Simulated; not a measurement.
in.yaml

```yaml
crystal:
  periodic: [false, false, false]
  atoms:
    - {symbol: Si, position_ang: [0.000000, 0.000000, 0.000000]}
    - {symbol: P, position_ang: [0.000000, 0.000000, 4.793000]}
basis:
  gaussian: {orbitals: def2-SVP}
total_charge: 1
magnetization: {spin_polarized: false, initial_magnetization: 2}
correlation: {active_space: {ras: {orbitals: [3, 2, 21], electrons: 28, max_holes: 2, max_particles: 2}, fixed_orbitals: true}}
```

```sh
$ dft run in.yaml --threads 1 --pin off --events-out ev --progress --plain --max-ram 2393MiB
```

(1) How does this run end?

## Answers

(1) Stopped by an error. The settings were drawn as a stress test.
```
327 factors; integrals over basis functions are off by at most 2.8e-5 eV
mean field evaluation 1: about -17105.5231 eV, gradient 1.9e1 eV
mean field evaluation 2: about -17105.5238 eV, gradient 1.9e1 eV
mean field evaluation 4: about -17108.6539 eV, gradient 2.6e1 eV
mean field evaluation 8: about -17113.0747 eV, gradient 6.0e0 eV
mean field evaluation 16: about -17115.4623 eV, gradient 2.1e-1 eV
mean field evaluation 32: about -17115.4565 eV, gradient 1.3e-1 eV
mean field evaluation 64: about -17115.3451 eV, gradient 1.7e-1 eV
mean field evaluation 96: about -17115.4422 eV, gradient 6.3e-1 eV
mean field evaluation 128: about -17115.0374 eV, gradient 1.4e-1 eV
mean field evaluation 160: about -17115.4581 eV, gradient 4.7e-1 eV
mean field evaluation 192: about -17115.2254 eV, gradient 9.4e-4 eV
mean field evaluation 224: about -17105.5231 eV, gradient 1.9e1 eV
mean field -17115.46210995 eV, -628.9816312637 hartree, gradient 1.6e-6 eV, S^2 2.000000; 18 other end points of the search recorded, 0 dependent functions left out
reference -17115.46210995 eV, -628.9816312637 hartree; 15, 13 occupied and 21, 23 virtual orbitals, 327 factors
Error: 1 states are sought, and the space of determinants holds 0 states of this symmetry and spin
```

Timing: the calculation behind this (2 atoms in its input) lasted 1.4 s of wall time on one thread of Arm Neoverse V2. The host was shared with other jobs. The program was a development build.
